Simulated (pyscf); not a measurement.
H₃C–Sb(CH₃)–CH₃ (SMILES [CH3][Sb]([CH3])[CH3]) + NH₃ (SMILES N) -> H₃C–Sb(CH₃)–NH₂ (SMILES [CH3][Sb]([CH3])[NH2]) + CH₄ (SMILES C) (four-centre exchange; singlet surface; C–Sb, H–N broken, N–Sb, C–H formed). PySCF, gas phase, ωB97X-D3(BJ)/def2-SVP geometries. Rate constants from transition-state theory, ωB97M-D3(BJ)/def2-TZVP energies (ideal gas, 1 atm, RRHO with modes under 100 cm⁻¹ raised to 100, one conformer, R ln 2 for chiral ones without a mode under 150 cm⁻¹; no tunnelling), k in cm³ molecule⁻¹ s⁻¹.

```csv
T (K),1000/T,log10 k
298,3.354,-47.30
600,1.667,-29.94
900,1.111,?
1200,0.833,-20.87
```

### Question
Fit an Arrhenius line to the three values, give the activation energy, and predict k at 900 K.

### Answer
Least squares gives log10 k = -12.30 − 10.46 × 1000/T, so Ea = 10.46 × ln 10 × 1.987 = 47.9 kcal/mol, against an electronic barrier of 47.7. At 900 K the line gives -23.92; the computed value is -23.98 (ΔG‡ = 75.5 kcal/mol), close to the line. This is the saddle that the search found; another between the same sides may lie lower. Elements past Kr carry the def2 core potentials, without spin-orbit coupling.
